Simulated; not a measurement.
# AlH5O: search for lower mean-field states from a Python script

The task is a search for lower mean-field states, for AlH5O. SMILES: [OH2+][AlH3-].

Program: an electronic-structure code, driven from Python. Level of theory: B3LYP+D4/def2-SVP. These are calculated values, not measurements.

**1. The structure**

Bond lengths: O1–Al2 1.864 Å, O1–H3 0.976 Å, O1–H4 0.992 Å, Al2–H5 1.613 Å, Al2–H6 1.604 Å, Al2–H7 1.624 Å. Angles: O1–Al2–H5 109.1°, O1–Al2–H6 111.7°, O1–Al2–H7 107.9°, H5–Al2–H6 109.4°, H5–Al2–H7 109.0°, H6–Al2–H7 109.6°, Al2–O1–H3 103.1°, Al2–O1–H4 102.7°, H3–O1–H4 112.0°.

alh5o.xyz, read by the script:

```xyz
7

O    -0.34730   -1.19630   -0.11850
Al    0.02160    0.63120   -0.10330
H    -0.62070   -1.37380    0.80100
H     0.53690   -1.59470   -0.32690
H     0.49360    1.08580   -1.57690
H    -1.25880    1.49200    0.33530
H     1.23600    0.88780    0.94360
```

**2. The code**

states_alh5o.py reads:

```python
"""Restricted and unrestricted solutions of AlH5O, stretched and not."""

import dft as az
import numpy as np

system = az.Crystal.molecule_from_extxyz("alh5o.xyz")
symbols = [site.symbol for site in system.cartesian_sites]

start = np.array([site.position_ang for site in system.cartesian_sites])
for factor in [1.0, 1.5]:
    xyz = (start - start.mean(axis=0)) * factor
    scaled = az.Crystal.molecule()
    for symbol, place in zip(symbols, xyz):
        scaled = scaled.atom(symbol, place.tolist())
    model = scaled.calculation()
    model = model.basis(gaussian="def2-SVP").functional("b3lyp", dispersion="d4")
    model = model.spin("collinear")
    for search in ("off", "standard"):
        try:
            report = model.scf(lower_state_search=search).run(threads=1, pin="off").report
        except az.DftError as error:
            print(f"x{factor} search {search}: {type(error).__name__}")
            continue
        state = report["mean_field"]["state"]
        print(f"all distances x{factor}, search {search:8s} E = {report['free_energy_ev']:.5f} eV  <S^2> = {abs(state['spin_squared']):.3f}  other states met: {len(report['mean_field']['others'])}")
```

**3. The calls as engine input**

The package turns the script's settings into the engine's input (first run):

```yaml
crystal:
  periodic: [false, false, false]
  atoms:
    - { symbol: O, position_ang: [-0.35605714285714285, -1.1865857142857141, -0.11197142857142856] }
    - { symbol: Al, position_ang: [0.012842857142857125, 0.6409142857142857, -0.09677142857142856] }
    - { symbol: H, position_ang: [-0.6294571428571429, -1.3640857142857141, 0.8075285714285715] }
    - { symbol: H, position_ang: [0.5281428571428571, -1.5849857142857142, -0.3203714285714286] }
    - { symbol: H, position_ang: [0.48484285714285713, 1.0955142857142859, -1.5703714285714285] }
    - { symbol: H, position_ang: [-1.2675571428571428, 1.5017142857142858, 0.3418285714285714] }
    - { symbol: H, position_ang: [1.227242857142857, 0.8975142857142857, 0.9501285714285714] }
basis:
  gaussian:
    orbitals: def2-SVP
hamiltonian:
  xc: b3lyp
  dispersion: d4
magnetization:
  spin_polarized: true
scf:
  lower_state_search: "off"
```

**4. The run**

The run is started by

```
$ python states_alh5o.py
```

Output:

```text
all distances x1.0, search off      E = -8721.98929 eV  <S^2> = 0.000  other states met: 0
all distances x1.0, search standard E = -8721.98929 eV  <S^2> = 0.000  other states met: 0
all distances x1.5, search off      E = -8711.55025 eV  <S^2> = 0.000  other states met: 0
all distances x1.5, search standard E = -8711.56010 eV  <S^2> = 0.169  other states met: 8
```

It took 13 s on 1 thread of Arm Neoverse V1, shared host; peak memory 0.2 GiB.

**5. What changed from run to run**

The engine's inputs for the other runs:

Run 2, against run 1:

```diff
@@ -20 +20 @@
-  lower_state_search: "off"
+  lower_state_search: standard
```

Run 3, against run 1:

```diff
@@ -4,7 +4,7 @@
-    - { symbol: O, position_ang: [-0.35605714285714285, -1.1865857142857141, -0.11197142857142856] }
-    - { symbol: Al, position_ang: [0.012842857142857125, 0.6409142857142857, -0.09677142857142856] }
-    - { symbol: H, position_ang: [-0.6294571428571429, -1.3640857142857141, 0.8075285714285715] }
-    - { symbol: H, position_ang: [0.5281428571428571, -1.5849857142857142, -0.3203714285714286] }
-    - { symbol: H, position_ang: [0.48484285714285713, 1.0955142857142859, -1.5703714285714285] }
-    - { symbol: H, position_ang: [-1.2675571428571428, 1.5017142857142858, 0.3418285714285714] }
-    - { symbol: H, position_ang: [1.227242857142857, 0.8975142857142857, 0.9501285714285714] }
+    - { symbol: O, position_ang: [-0.5340857142857143, -1.7798785714285712, -0.16795714285714283] }
+    - { symbol: Al, position_ang: [0.019264285714285685, 0.9613714285714285, -0.14515714285714285] }
+    - { symbol: H, position_ang: [-0.9441857142857144, -2.046128571428571, 1.2112928571428572] }
+    - { symbol: H, position_ang: [0.7922142857142858, -2.377478571428571, -0.4805571428571429] }
+    - { symbol: H, position_ang: [0.7272642857142857, 1.643271428571429, -2.3555571428571427] }
+    - { symbol: H, position_ang: [-1.9013357142857141, 2.2525714285714287, 0.5127428571428572] }
+    - { symbol: H, position_ang: [1.8408642857142856, 1.3462714285714286, 1.4251928571428572] }
```

Run 4, against run 1:

```diff
@@ -4,7 +4,7 @@
-    - { symbol: O, position_ang: [-0.35605714285714285, -1.1865857142857141, -0.11197142857142856] }
-    - { symbol: Al, position_ang: [0.012842857142857125, 0.6409142857142857, -0.09677142857142856] }
-    - { symbol: H, position_ang: [-0.6294571428571429, -1.3640857142857141, 0.8075285714285715] }
-    - { symbol: H, position_ang: [0.5281428571428571, -1.5849857142857142, -0.3203714285714286] }
-    - { symbol: H, position_ang: [0.48484285714285713, 1.0955142857142859, -1.5703714285714285] }
-    - { symbol: H, position_ang: [-1.2675571428571428, 1.5017142857142858, 0.3418285714285714] }
-    - { symbol: H, position_ang: [1.227242857142857, 0.8975142857142857, 0.9501285714285714] }
+    - { symbol: O, position_ang: [-0.5340857142857143, -1.7798785714285712, -0.16795714285714283] }
+    - { symbol: Al, position_ang: [0.019264285714285685, 0.9613714285714285, -0.14515714285714285] }
+    - { symbol: H, position_ang: [-0.9441857142857144, -2.046128571428571, 1.2112928571428572] }
+    - { symbol: H, position_ang: [0.7922142857142858, -2.377478571428571, -0.4805571428571429] }
+    - { symbol: H, position_ang: [0.7272642857142857, 1.643271428571429, -2.3555571428571427] }
+    - { symbol: H, position_ang: [-1.9013357142857141, 2.2525714285714287, 0.5127428571428572] }
+    - { symbol: H, position_ang: [1.8408642857142856, 1.3462714285714286, 1.4251928571428572] }
@@ -20 +20 @@
-  lower_state_search: "off"
+  lower_state_search: standard
```

**6. The engine's runs**

The 4 runs, in the order started:

```
run    search  energy from run 1 (eV)  <S²>  SCF cycles  CPU time (s)
  1       off                  0.0000  0.00          15             1
  2  standard                  0.0000  0.00          15           1.9
  3       off                 10.4390  0.00          22           1.1
  4  standard                 10.4292  0.17          72           8.8
```

**7. Outcome**

| quantity | value |
| --- | --- |
| lower state found by the search | 0.010 eV lower at distances × 1.5 |
| runs compared | 4 |

Where bonds are stretched, a single start can end above the lowest mean-field state, which breaks spin symmetry. In CPU time, run 4 cost about 8.6 times as much as run 1. Notes:
- The count of other states can hold repeated and symmetry-equivalent ends of the search; scaling all distances is a test, and for more than two atoms no physical path.
- The structure is a rough, unrelaxed start.
- b3lyp holds the VWN-RPA fit, as in Gaussian; the form of ORCA and Turbomole is b3lyp5.
